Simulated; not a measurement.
# C4H8O: levels of theory, part 2 of 3

The task, for C4H8O: compare levels of theory; the runs are relaxing the atoms and harmonic vibrations.

DFT B3LYP+D3(BJ), Gaussian basis def2-TZVP, and further levels as typed in the inputs. Earlier steps stand in the parts before.

## (6) Relaxing the atoms: unrestricted B3LYP+D3(BJ), Gaussian basis def2-TZVP, charge +1

It takes the final geometry of step 2: atoms are rattled by 0.01 Å.

The input, input.yaml:

```yaml
relax:
  f_tol: 0.001
  max_steps: 200
crystal:
  periodic: [false, false, false]
  atoms:
    - { symbol: O, position_ang: [-1.00686343, -2.08353955, -0.42656846] }
    - { symbol: C, position_ang: [-1.16380268, -0.89743902, -0.52636845] }
    - { symbol: C, position_ang: [-0.03029183, 0.10727818, -0.37654095] }
    - { symbol: C, position_ang: [1.31338548, -0.5549822, -0.09924512] }
    - { symbol: C, position_ang: [-0.40983373, 1.15768898, 0.69767387] }
    - { symbol: H, position_ang: [-2.14655841, -0.45130353, -0.74345345] }
    - { symbol: H, position_ang: [0.01108769, 0.63198003, -1.35107074] }
    - { symbol: H, position_ang: [1.30083486, -1.06272809, 0.84456396] }
    - { symbol: H, position_ang: [1.55795595, -1.27033917, -0.87926214] }
    - { symbol: H, position_ang: [2.1047213, 0.20356751, -0.06683213] }
    - { symbol: H, position_ang: [-0.44655748, 0.69180213, 1.67047686] }
    - { symbol: H, position_ang: [-1.4025735, 1.57529602, 0.4720232] }
    - { symbol: H, position_ang: [0.30478761, 1.9370616, 0.7445411] }
magnetization:
  spin_polarized: true
  initial_magnetization: 1
total_charge: 1
basis:
  gaussian: { orbitals: def2-TZVP }
hamiltonian:
  xc: { name: B3LYP }
  dispersion: d3bj
```

Run with:

```bash
$ dft run input.yaml --threads 4 --pin off --max-ram 12288MiB --backend cpu --events-out ev --progress --plain --runs-dir out
```

What it wrote:

```text
Warning: RAYON_NUM_THREADS=4 ignored (pool sized by the plan → 4); use --threads N
The last accepted step is kept in <dir> (removed where the run ends without a failure and the disk answers)
Engine: dft, x86_64-unknown-linux-gnu
Functional definition: B3LYP
  parameter a0 = 0.2
  parameter ax = 0.72
  parameter ac = 0.81
  exchange = (1 - a0 - ax)*slater_x + ax*b88_x + a0*exact_x
  correlation = (1 - ac)*vwn_rpa_c + ac*lyp_c
1223 factors; their error is unknown
mean field evaluation 1: about -6302.4255 eV, gradient 6.0e1 eV
mean field evaluation 2: about -6281.1093 eV, gradient 8.1e1 eV
mean field evaluation 4: about -6317.8620 eV, gradient 1.2e1 eV
mean field evaluation 8: about -6318.4104 eV, gradient 3.3e-1 eV
mean field evaluation 16: about -6318.3866 eV, gradient 6.5e-3 eV
mean field -6318.38660929 eV, -232.1964251352 hartree, gradient 6.8e-5 eV, S^2 0.756418; 0 other end points of the search recorded, 0 dependent functions left out
the calculation of the forces begins
reference -6318.38685663 eV, -232.1964342248 hartree; 20, 19 occupied and 183, 184 virtual orbitals, 1223 factors
relax step   1: F+E_penalty+E_count = -6318.81044191 eV  Δ(F+E_penalty+E_count) = +0.000e0 eV  max|allowed force component| = 1.917e0 eV/Å  Δτ_max = 0.0000 Å  (36 SCF iters, accepted)
these checks for a lower state are left out or cut short: starts, cluster_reference, orbital_swaps, neighbouring_geometries, increment
1223 factors; their error is unknown
mean field -6318.52355222 eV, -232.2014576950 hartree, gradient 1.5e-5 eV, S^2 0.756147; 0 other end points of the search recorded, 0 dependent functions left out
the calculation of the forces begins
reference -6318.52379997 eV, -232.2014667997 hartree; 20, 19 occupied and 183, 184 virtual orbitals, 1223 factors
relax step   2: F+E_penalty+E_count = -6318.94624619 eV  Δ(F+E_penalty+E_count) = -1.358e-1 eV  max|allowed force component| = 9.037e-1 eV/Å  Δτ_max = 0.0525 Å  (42 SCF iters, accepted)
these checks for a lower state are left out or cut short: starts, cluster_reference, orbital_swaps, neighbouring_geometries, increment
1223 factors; their error is unknown
mean field evaluation 32: about -6318.5088 eV, gradient 2.8e0 eV
mean field -6318.54344397 eV, -232.2021887035 hartree, gradient 2.6e-5 eV, S^2 0.756073; 0 other end points of the search recorded, 0 dependent functions left out
the calculation of the forces begins
reference -6318.54369219 eV, -232.2021978252 hartree; 20, 19 occupied and 183, 184 virtual orbitals, 1223 factors
relax step   3: F+E_penalty+E_count = -6318.96494900 eV  Δ(F+E_penalty+E_count) = -1.870e-2 eV  max|allowed force component| = 6.655e-1 eV/Å  Δτ_max = 0.1014 Å  (40 SCF iters, accepted)
these checks for a lower state are left out or cut short: starts, cluster_reference, orbital_swaps, neighbouring_geometries, increment
1223 factors; their error is unknown
mean field -6318.56409794 eV, -232.2029477227 hartree, gradient 1.6e-5 eV, S^2 0.756070; 0 other end points of the search recorded, 0 dependent functions left out
the calculation of the forces begins
reference -6318.56434638 eV, -232.2029568529 hartree; 20, 19 occupied and 183, 184 virtual orbitals, 1223 factors
relax step   4: F+E_penalty+E_count = -6318.98507344 eV  Δ(F+E_penalty+E_count) = -2.012e-2 eV  max|allowed force component| = 4.485e-1 eV/Å  Δτ_max = 0.0454 Å  (39 SCF iters, accepted)
these checks for a lower state are left out or cut short: starts, cluster_reference, orbital_swaps, neighbouring_geometries, increment
1223 factors; their error is unknown
mean field -6318.56856114 eV, -232.2031117421 hartree, gradient 1.4e-5 eV, S^2 0.755954; 0 other end points of the search recorded, 0 dependent functions left out
the calculation of the forces begins
reference -6318.56880999 eV, -232.2031208875 hartree; 20, 19 occupied and 183, 184 virtual orbitals, 1223 factors
relax step   5: F+E_penalty+E_count = -6318.98721225 eV  Δ(F+E_penalty+E_count) = -2.139e-3 eV  max|allowed force component| = 2.923e-1 eV/Å  Δτ_max = 0.0712 Å  (41 SCF iters, accepted)
these checks for a lower state are left out or cut short: starts, cluster_reference, orbital_swaps, neighbouring_geometries, increment
1223 factors; their error is unknown
mean field evaluation 64: about -6318.5705 eV, gradient 1.8e-5 eV
mean field -6318.57050405 eV, -232.2031831430 hartree, gradient 1.8e-5 eV, S^2 0.755708; 0 other end points of the search recorded, 0 dependent functions left out
the calculation of the forces begins
reference -6318.57075233 eV, -232.2031922672 hartree; 20, 19 occupied and 183, 184 virtual orbitals, 1223 factors
relax step   6: F+E_penalty+E_count = -6318.99234239 eV  Δ(F+E_penalty+E_count) = -5.130e-3 eV  max|allowed force component| = 3.702e-1 eV/Å  Δτ_max = 0.1068 Å  (40 SCF iters, accepted)
these checks for a lower state are left out or cut short: starts, cluster_reference, orbital_swaps, neighbouring_geometries, increment
1223 factors; their error is unknown
mean field -6318.58151208 eV, -232.2035876805 hartree, gradient 1.2e-5 eV, S^2 0.755745; 0 other end points of the search recorded, 0 dependent functions left out
the calculation of the forces begins
reference -6318.58176130 eV, -232.2035968391 hartree; 20, 19 occupied and 183, 184 virtual orbitals, 1223 factors
relax step   7: F+E_penalty+E_count = -6319.00249279 eV  Δ(F+E_penalty+E_count) = -1.015e-2 eV  max|allowed force component| = 3.401e-1 eV/Å  Δτ_max = 0.0980 Å  (41 SCF iters, accepted)
these checks for a lower state are left out or cut short: starts, cluster_reference, orbital_swaps, neighbouring_geometries, increment
1223 factors; their error is unknown
mean field -6318.58245574 eV, -232.2036223592 hartree, gradient 7.2e-6 eV, S^2 0.755710; 0 other end points of the search recorded, 0 dependent functions left out
the calculation of the forces begins
reference -6318.58270467 eV, -232.2036315075 hartree; 20, 19 occupied and 183, 184 virtual orbitals, 1223 factors
relax step   8: F+E_penalty+E_count = -6319.00415517 eV  Δ(F+E_penalty+E_count) = -1.662e-3 eV  max|allowed force component| = 1.493e-1 eV/Å  Δτ_max = 0.0268 Å  (39 SCF iters, accepted)
these checks for a lower state are left out or cut short: starts, cluster_reference, orbital_swaps, neighbouring_geometries, increment
1223 factors; their error is unknown
mean field -6318.58385720 eV, -232.2036738622 hartree, gradient 1.9e-5 eV, S^2 0.755741; 0 other end points of the search recorded, 0 dependent functions left out
the calculation of the forces begins
reference -6318.58410631 eV, -232.2036830169 hartree; 20, 19 occupied and 183, 184 virtual orbitals, 1223 factors
relax step   9: F+E_penalty+E_count = -6319.00510052 eV  Δ(F+E_penalty+E_count) = -9.453e-4 eV  max|allowed force component| = 6.616e-2 eV/Å  Δτ_max = 0.0223 Å  (39 SCF iters, accepted)
these checks for a lower state are left out or cut short: starts, cluster_reference, orbital_swaps, neighbouring_geometries, increment
1223 factors; their error is unknown
mean field -6318.58432134 eV, -232.2036909190 hartree, gradient 2.6e-5 eV, S^2 0.755735; 0 other end points of the search recorded, 0 dependent functions left out
the calculation of the forces begins
reference -6318.58457041 eV, -232.2037000722 hartree; 20, 19 occupied and 183, 184 virtual orbitals, 1223 factors
relax step  10: F+E_penalty+E_count = -6319.00576124 eV  Δ(F+E_penalty+E_count) = -6.607e-4 eV  max|allowed force component| = 1.449e-2 eV/Å  Δτ_max = 0.0067 Å  (38 SCF iters, accepted)
these checks for a lower state are left out or cut short: starts, cluster_reference, orbital_swaps, neighbouring_geometries, increment
1223 factors; their error is unknown
mean field evaluation 96: about -6318.6025 eV, gradient 9.4e-1 eV
mean field -6318.58447240 eV, -232.2036964704 hartree, gradient 2.6e-5 eV, S^2 0.755737; 0 other end points of the search recorded, 0 dependent functions left out
the calculation of the forces begins
reference -6318.58472151 eV, -232.2037056249 hartree; 20, 19 occupied and 183, 184 virtual orbitals, 1223 factors
relax step  11: F+E_penalty+E_count = -6319.00585436 eV  Δ(F+E_penalty+E_count) = -9.312e-5 eV  max|allowed force component| = 2.852e-2 eV/Å  Δτ_max = 0.0169 Å  (37 SCF iters, accepted)
these checks for a lower state are left out or cut short: starts, cluster_reference, orbital_swaps, neighbouring_geometries, increment
1223 factors; their error is unknown
mean field -6318.58163009 eV, -232.2035920175 hartree, gradient 1.8e-5 eV, S^2 0.755747; 0 other end points of the search recorded, 0 dependent functions left out
the calculation of the forces begins
reference -6318.58187906 eV, -232.2036011667 hartree; 20, 19 occupied and 183, 184 virtual orbitals, 1223 factors
relax step  12: F+E_penalty+E_count = -6319.00360382 eV  Δ(F+E_penalty+E_count) = +2.251e-3 eV  max|allowed force component| = 1.367e-1 eV/Å  Δτ_max = 0.0322 Å  (38 SCF iters, rejected (line search))
these checks for a lower state are left out or cut short: starts, cluster_reference, orbital_swaps, neighbouring_geometries, increment
1223 factors; their error is unknown
mean field -6318.58439310 eV, -232.2036935562 hartree, gradient 2.3e-5 eV, S^2 0.755744; 0 other end points of the search recorded, 0 dependent functions left out
the calculation of the forces begins
reference -6318.58464223 eV, -232.2037027116 hartree; 20, 19 occupied and 183, 184 virtual orbitals, 1223 factors
relax step  13: F+E_penalty+E_count = -6319.00598142 eV  Δ(F+E_penalty+E_count) = -1.271e-4 eV  max|allowed force component| = 2.711e-2 eV/Å  Δτ_max = 0.0161 Å  (36 SCF iters, accepted)
these checks for a lower state are left out or cut short: starts, cluster_reference, orbital_swaps, neighbouring_geometries, increment
1223 factors; their error is unknown
mean field -6318.58436435 eV, -232.2036924997 hartree, gradient 2.4e-5 eV, S^2 0.755754; 0 other end points of the search recorded, 0 dependent functions left out
the calculation of the forces begins
reference -6318.58461347 eV, -232.2037016545 hartree; 20, 19 occupied and 183, 184 virtual orbitals, 1223 factors
relax step  14: F+E_penalty+E_count = -6319.00603434 eV  Δ(F+E_penalty+E_count) = -5.292e-5 eV  max|allowed force component| = 1.488e-2 eV/Å  Δτ_max = 0.0184 Å  (37 SCF iters, accepted)
these checks for a lower state are left out or cut short: starts, cluster_reference, orbital_swaps, neighbouring_geometries, increment
1223 factors; their error is unknown
mean field evaluation 128: about -6318.5844 eV, gradient 5.6e-3 eV
mean field -6318.58440985 eV, -232.2036941716 hartree, gradient 2.4e-5 eV, S^2 0.755754; 0 other end points of the search recorded, 0 dependent functions left out
the calculation of the forces begins
reference -6318.58465895 eV, -232.2037033258 hartree; 20, 19 occupied and 183, 184 virtual orbitals, 1223 factors
relax step  15: F+E_penalty+E_count = -6319.00603900 eV  Δ(F+E_penalty+E_count) = -4.653e-6 eV  max|allowed force component| = 2.227e-2 eV/Å  Δτ_max = 0.0084 Å  (39 SCF iters, accepted)
these checks for a lower state are left out or cut short: starts, cluster_reference, orbital_swaps, neighbouring_geometries, increment
1223 factors; their error is unknown
mean field -6318.58441540 eV, -232.2036943756 hartree, gradient 2.3e-5 eV, S^2 0.755746; 0 other end points of the search recorded, 0 dependent functions left out
the calculation of the forces begins
reference -6318.58466449 eV, -232.2037035296 hartree; 20, 19 occupied and 183, 184 virtual orbitals, 1223 factors
relax step  16: F+E_penalty+E_count = -6319.00605266 eV  Δ(F+E_penalty+E_count) = -1.367e-5 eV  max|allowed force component| = 9.317e-3 eV/Å  Δτ_max = 0.0022 Å  (39 SCF iters, accepted)
these checks for a lower state are left out or cut short: starts, cluster_reference, orbital_swaps, neighbouring_geometries, increment
1223 factors; their error is unknown
mean field -6318.58441136 eV, -232.2036942272 hartree, gradient 2.3e-5 eV, S^2 0.755744; 0 other end points of the search recorded, 0 dependent functions left out
the calculation of the forces begins
reference -6318.58466045 eV, -232.2037033811 hartree; 20, 19 occupied and 183, 184 virtual orbitals, 1223 factors
relax step  17: F+E_penalty+E_count = -6319.00605456 eV  Δ(F+E_penalty+E_count) = -1.896e-6 eV  max|allowed force component| = 1.522e-2 eV/Å  Δτ_max = 0.0020 Å  (39 SCF iters, accepted)
these checks for a lower state are left out or cut short: starts, cluster_reference, orbital_swaps, neighbouring_geometries, increment
1223 factors; their error is unknown
mean field -6318.58438201 eV, -232.2036931487 hartree, gradient 2.3e-5 eV, S^2 0.755747; 0 other end points of the search recorded, 0 dependent functions left out
the calculation of the forces begins
reference -6318.58463110 eV, -232.2037023025 hartree; 20, 19 occupied and 183, 184 virtual orbitals, 1223 factors
relax step  18: F+E_penalty+E_count = -6319.00605817 eV  Δ(F+E_penalty+E_count) = -3.613e-6 eV  max|allowed force component| = 2.518e-3 eV/Å  Δτ_max = 0.0010 Å  (39 SCF iters, accepted)
these checks for a lower state are left out or cut short: starts, cluster_reference, orbital_swaps, neighbouring_geometries, increment
1223 factors; their error is unknown
mean field -6318.58434124 eV, -232.2036916501 hartree, gradient 2.2e-5 eV, S^2 0.755748; 0 other end points of the search recorded, 0 dependent functions left out
the calculation of the forces begins
reference -6318.58459032 eV, -232.2037008038 hartree; 20, 19 occupied and 183, 184 virtual orbitals, 1223 factors
relax step  19: F+E_penalty+E_count = -6319.00603182 eV  Δ(F+E_penalty+E_count) = +2.636e-5 eV  max|allowed force component| = 2.073e-2 eV/Å  Δτ_max = 0.0014 Å  (38 SCF iters, rejected (line search))
these checks for a lower state are left out or cut short: starts, cluster_reference, orbital_swaps, neighbouring_geometries, increment
1223 factors; their error is unknown
mean field evaluation 160: about -6318.6080 eV, gradient 3.6e-4 eV
mean field -6318.58438047 eV, -232.2036930920 hartree, gradient 2.3e-5 eV, S^2 0.755747; 0 other end points of the search recorded, 0 dependent functions left out
the calculation of the forces begins
reference -6318.58462956 eV, -232.2037022458 hartree; 20, 19 occupied and 183, 184 virtual orbitals, 1223 factors
relax step  20: F+E_penalty+E_count = -6319.00605882 eV  Δ(F+E_penalty+E_count) = -6.474e-7 eV  max|allowed force component| = 4.276e-4 eV/Å  Δτ_max = 0.0003 Å  (39 SCF iters, accepted)
1223 factors; their error is unknown
mean field evaluation 192: about -6318.5844 eV, gradient 1.2e-4 eV
mean field -6318.58438047 eV, -232.2036930920 hartree, gradient 2.3e-5 eV, S^2 0.755747; 1 other end points of the search recorded, 0 dependent functions left out
the calculation of the forces begins
reference -6318.58462956 eV, -232.2037022458 hartree; 20, 19 occupied and 183, 184 virtual orbitals, 1223 factors
Total energy: -6319.00630791 eV, -232.2191986393 hartree
Atom 0 at    -1.142250    -2.004702    -0.155450 Å, force     0.000023    -0.000428     0.000158 eV/Å
Atom 1 at    -1.202358    -0.897193    -0.528222 Å, force    -0.000135     0.000035    -0.000210 eV/Å
Atom 2 at     0.046187     0.163327    -0.372967 Å, force    -0.000063     0.000108     0.000143 eV/Å
Atom 3 at     1.347210    -0.546731    -0.125719 Å, force     0.000065    -0.000205     0.000046 eV/Å
Atom 4 at    -0.451169     1.094052     0.723168 Å, force    -0.000290     0.000090    -0.000207 eV/Å
Atom 5 at    -2.098047    -0.437912    -0.991639 Å, force    -0.000173     0.000317    -0.000079 eV/Å
Atom 6 at    -0.004063     0.633560    -1.361470 Å, force     0.000005    -0.000044     0.000072 eV/Å
Atom 7 at     1.374193    -1.035190     0.846937 Å, force     0.000064     0.000089    -0.000062 eV/Å
Atom 8 at     1.587849    -1.266291    -0.907097 Å, force     0.000137     0.000002    -0.000022 eV/Å
Atom 9 at     2.128269     0.221898    -0.145380 Å, force     0.000023     0.000088     0.000038 eV/Å
Atom 10 at    -0.486795     0.605982     1.696701 Å, force     0.000195     0.000117     0.000038 eV/Å
Atom 11 at    -1.410706     1.558757     0.499550 Å, force     0.000046    -0.000154    -0.000017 eV/Å
Atom 12 at     0.297972     1.894784     0.781527 Å, force     0.000103    -0.000015     0.000102 eV/Å
Dipole moment:    -0.277097     0.317055    -0.268116 e Å
```

It took 72 s on 4 threads of Intel Xeon Platinum 8488C (Sapphire Rapids), shared host; peak memory 0.6 GiB.

Step by step:

```
step  energy from step 1 (eV)  largest force component (eV/Å)
   1                   0.0000                          1.9167
   2                  -0.1358                          0.9037
   3                  -0.1545                          0.6655
   4                  -0.1746                          0.4485
   5                  -0.1768                          0.2923
   6                  -0.1819                          0.3702
   7                  -0.1921                          0.3401
   8                  -0.1937                          0.1493
   9                  -0.1947                          0.0662
  10                  -0.1953                          0.0145
  11                  -0.1954                          0.0285
  12                  -0.1932                          0.1367
  13                  -0.1955                          0.0271
  14                  -0.1956                          0.0149
  15                  -0.1956                          0.0223
  16                  -0.1956                          0.0093
  17                  -0.1956                          0.0152
  18                  -0.1956                          0.0025
  19                  -0.1956                          0.0207
  20                  -0.1956                          0.0004
```

Step 1 is the start. Steps 12, 19 were tried and not accepted.

Before: Bond lengths: O1–C2 1.201 Å, C2–C3 1.522 Å, C3–C4 1.523 Å, C3–C5 1.550 Å, C2–H6 1.101 Å, C3–H7 1.108 Å, C4–H8 1.072 Å, C4–H9 1.086 Å, C4–H10 1.097 Å, C5–H11 1.079 Å, C5–H12 1.100 Å, C5–H13 1.058 Å. Angles (14 of 21 angles, heavy atoms first): O1–C2–C3 123.1°, C2–C3–C4 112.8°, C2–C3–C5 109.5°, C4–C3–C5 112.6°, O1–C2–H6 122.2°, C3–C2–H6 114.6°, C2–C3–H7 104.7°, C4–C3–H7 109.5°, C5–C3–H7 107.3°, C3–C4–H8 110.8°, C3–C4–H9 110.7°, C3–C4–H10 109.9°, C3–C5–H11 109.9°, C3–C5–H12 109.6°.

After: Bond lengths: O1–C2 1.170 Å, C2–C3 1.646 Å, C3–C4 1.503 Å, C3–C5 1.522 Å, C2–H6 1.108 Å, C3–H7 1.096 Å, C4–H8 1.089 Å, C4–H9 1.089 Å, C4–H10 1.096 Å, C5–H11 1.090 Å, C5–H12 1.089 Å, C5–H13 1.098 Å. Angles (14 of 21 angles, heavy atoms first): O1–C2–C3 122.8°, C2–C3–C4 111.6°, C2–C3–C5 102.4°, C4–C3–C5 117.0°, O1–C2–H6 124.5°, C3–C2–H6 112.7°, C2–C3–H7 99.0°, C4–C3–H7 113.0°, C5–C3–H7 111.9°, C3–C4–H8 112.4°, C3–C4–H9 112.7°, C3–C4–H10 106.4°, C3–C5–H11 112.4°, C3–C5–H12 113.6°.

## (7) Harmonic vibrations

It takes the final geometry of step 6.

The input, input.yaml:

```yaml
crystal:
  periodic: [false, false, false]
  atoms:
    - { symbol: O, position_ang: [-1.14224993, -2.00470175, -0.15544957] }
    - { symbol: C, position_ang: [-1.20235834, -0.89719312, -0.52822179] }
    - { symbol: C, position_ang: [0.0461872, 0.16332682, -0.37296653] }
    - { symbol: C, position_ang: [1.34721025, -0.54673085, -0.12571927] }
    - { symbol: C, position_ang: [-0.45116919, 1.09405245, 0.72316767] }
    - { symbol: H, position_ang: [-2.09804651, -0.43791162, -0.99163943] }
    - { symbol: H, position_ang: [-0.00406303, 0.63356005, -1.36147021] }
    - { symbol: H, position_ang: [1.37419281, -1.03519025, 0.84693652] }
    - { symbol: H, position_ang: [1.58784876, -1.2662905, -0.90709715] }
    - { symbol: H, position_ang: [2.12826876, 0.22189795, -0.14537981] }
    - { symbol: H, position_ang: [-0.48679514, 0.60598206, 1.69670082] }
    - { symbol: H, position_ang: [-1.4107057, 1.55875745, 0.49954975] }
    - { symbol: H, position_ang: [0.29797188, 1.89478421, 0.78152657] }
magnetization:
  spin_polarized: true
  initial_magnetization: 1
total_charge: 1
basis:
  gaussian: { orbitals: def2-TZVP }
hamiltonian:
  xc: { name: B3LYP }
  dispersion: d3bj
phonons: {}
```

Run with:

```bash
$ dft run input.yaml --threads 4 --pin off --max-ram 12288MiB --backend cpu --events-out ev --progress --plain --runs-dir out
```

What it wrote, shortened:

```text
Warning: RAYON_NUM_THREADS=4 ignored (pool sized by the plan → 4); use --threads N
[...]
[... 1 set-up line as earlier in the session ...]
[...]
1223 factors; their error is unknown
[...]
mean field -6318.58439781 eV, -232.2036937292 hartree, gradient 3.9e-5 eV, S^2 0.755747; 0 other end points of the search recorded, 0 dependent functions left out
[...]
reference -6318.58464227 eV, -232.2037027129 hartree; 20, 19 occupied and 183, 184 virtual orbitals, 1223 factors
[...]
reference -6318.58445588 eV, -232.2036958634 hartree; 20, 19 occupied and 183, 184 virtual orbitals, 1223 factors
[...]
1223 factors; their error is unknown
mean field -6318.58422601 eV, -232.2036874158 hartree, gradient 2.2e-6 eV, S^2 0.755747; 0 other end points of the search recorded, 0 dependent functions left out
[...]
reference -6318.58447051 eV, -232.2036964009 hartree; 20, 19 occupied and 183, 184 virtual orbitals, 1223 factors
[...]
1223 factors; their error is unknown
```

[end of part 2 of 3]
